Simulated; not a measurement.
Input:

Input:
```yaml
crystal:
  periodic: [false, false, false]
  atoms:
    - {symbol: O, position_ang: [-0.00000000, -0.00000000, -0.55280743]}
    - {symbol: O, position_ang: [0.00000000, 0.00000000, 0.55280743]}
basis:
  gaussian:
    orbitals: cc-pVQZ
hamiltonian:
  xc: pbe
total_charge: 1
magnetization: {spin_polarized: true, initial_magnetization: 1}
correlation: {method: rpa, electrons: outside_noble_gas}
```

### Question
Which total energy does the run end on?

### Answer
-149.94027 Eh (RPA@PBE/cc-pVQZ). The basis has 110 functions.
